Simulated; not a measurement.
Job for the program: R-PBE0/def2-TZVPPD on CH2O (SMILES C=O) with ghost functions. Files ending in .json are basis or fitting sets from the Basis Set Exchange.

Input:
```yaml
crystal:
  periodic: [false, false, false]
  atoms:
    - {symbol: C, position_ang: [-0.34968914, 0.12540156, 3.36633806]}
    - {symbol: O, position_ang: [-0.19206961, -1.02320141, 3.04336780]}
    - {symbol: H, position_ang: [-0.47920000, 0.41043387, 4.42810066]}
    - {symbol: H, position_ang: [-0.37056322, 0.93472701, 2.61629838]}
basis:
  gaussian:
    orbitals: def2-TZVPPD.json
    ghost_atoms:
      - {symbol: N, position_ang: [-0.05692453, 0.16448424, 0.15110072]}
      - {symbol: H, position_ang: [-0.80001703, -0.01164983, -0.51524116]}
      - {symbol: H, position_ang: [0.81461238, 0.16826625, -0.36619049]}
      - {symbol: H, position_ang: [-0.02845037, -0.62286542, 0.79312355]}
hamiltonian:
  xc: {name: PBE0}
scf: {lower_state_search: off}
```

It printed:

```
WARN dft: RAYON_NUM_THREADS=1 ignored (pool sized by the plan → 1); use --threads N
Functional definition: PBE0
these checks for a lower state are left out or cut short: stability, starts, cluster_reference, orbital_swaps, neighbouring_geometries, increment
integrals: 0.07 GiB planned
809 factors; their error is unknown
mean field: 0.75 GiB planned
mean field evaluation 1: about -3110.7118 eV, gradient 4.0e1 eV
mean field evaluation 2: about -3104.9081 eV, gradient 6.9e1 eV
mean field evaluation 4: about -3113.5186 eV, gradient 2.0e0 eV
mean field evaluation 8: about -3113.5279 eV, gradient 4.5e-2 eV
mean field -3113.52793518 eV, -114.4200411927 hartree, gradient 3.7e-6 eV, S^2 0.000000; 0 other end points of the search recorded, 0 dependent functions left out
reference -3113.52796536 eV, -114.4200423021 hartree; 8, 8 occupied and 191, 191 virtual orbitals, 809 factors
Total energy: -3113.52796536 eV, -114.4200423021 hartree
Checks for a lower state left out: stability, starts, cluster_reference, orbital_swaps, neighbouring_geometries, increment
```

The run converged.

Cost: around 0.9 core-seconds (rough).
